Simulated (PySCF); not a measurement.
Geometries of 6 isomers of C4H3N, from PBE0-D3(BJ)/def2-SVP geometry optimisation, gas phase (PySCF). One conformer each, no zero-point energy, no frequencies.

Question: Which is lowest in electronic energy at this level?
A.
```xyz
8
angstrom
C      2.310    0.056   -0.212
C      1.108   -0.093   -0.278
C     -0.288   -0.216   -0.318
N     -1.215   -0.934   -0.783
C     -1.609    0.256    0.054
H      3.377    0.176   -0.162
H     -2.010    0.049    1.054
H     -2.060    1.107   -0.472
```
B.
```xyz
8
angstrom
C     -1.510    0.146   -0.108
C     -0.075    0.007    0.015
C      1.131   -0.109    0.113
C      2.494   -0.241    0.229
N      3.647   -0.354    0.329
H     -1.807    1.203   -0.028
H     -1.855   -0.236   -1.081
H     -2.026   -0.417    0.685
```
C.
```xyz
8
angstrom
C      1.966   -0.346   -0.263
C      0.780   -0.318   -0.033
C     -0.652   -0.295    0.250
C     -1.300    0.965   -0.119
N     -1.828    1.953   -0.404
H      3.021   -0.372   -0.468
H     -0.829   -0.472    1.325
H     -1.158   -1.115   -0.288
```
D.
```xyz
8
angstrom
C      2.672   -0.043    0.396
N      1.554   -0.364    0.241
C      0.205   -0.748    0.051
C     -0.703    0.386   -0.104
C     -1.472    1.309   -0.234
H     -0.110   -1.362    0.912
H      0.145   -1.397   -0.839
H     -2.153    2.132   -0.351
```
E.
```xyz
8
angstrom
C     -1.692    0.173    0.020
C     -0.440   -0.162   -0.098
C      0.827   -0.504   -0.219
C      1.896    0.325    0.238
N      2.777    0.986    0.602
H     -2.200    0.741   -0.767
H     -2.268   -0.100    0.911
H      1.100   -1.459   -0.687
```
F.
```xyz
8
angstrom
N      2.849    0.810   -0.105
C      1.713    0.575   -0.058
C      0.351    0.258   -0.004
C     -0.896    0.618    0.112
C     -0.671   -0.849   -0.047
H     -1.623    1.417    0.237
H     -0.774   -1.514    0.823
H     -0.894   -1.334   -1.009
```

Answer: B. That is `CC#CC#N`, 3.3 kcal/mol below the next.

```tsv
SMILES	atoms numbered as above	E (Eh)	relative (kcal/mol)	relative (kJ/mol)	dipole (D)
CC#CC#N	[CH3:1][C:2]#[C:3][C:4]#[N:5]	-208.49717	0.0	0.0	5.18
C=C=CC#N	[CH2:1]=[C:2]=[CH:3][C:4]#[N:5]	-208.49187	3.3	13.9	4.27
C#CCC#N	[CH:1]#[C:2][CH2:3][C:4]#[N:5]	-208.47816	11.9	49.9	3.56
N#CC1=CC1	[N:1]#[C:2][C:3]1=[CH:4][CH2:5]1	-208.46669	19.1	80.0	3.83
[C-]#[N+]CC#C	[C-:1]#[N+:2][CH2:3][C:4]#[CH:5]	-208.44299	34.0	142.2	3.64
C#CC1=NC1	[CH:1]#[C:2][C:3]1=[N:4][CH2:5]1	-208.42809	43.3	181.4	2.46
```

As drawn, the lowest has a C≡N group, which the highest lacks; the highest has a three-membered ring and a C=N bond, which the lowest lacks.

Cost: 6 timed runs behind this (PBE0-D3(BJ)/def2-SVP geometry optimisation; inputs of 8 atoms) took 6.7 to 15 s of wall time each (median 12 s), on one thread of AMD EPYC 7B13 or Arm Neoverse V1 (where recorded). Some hosts were shared with other jobs.
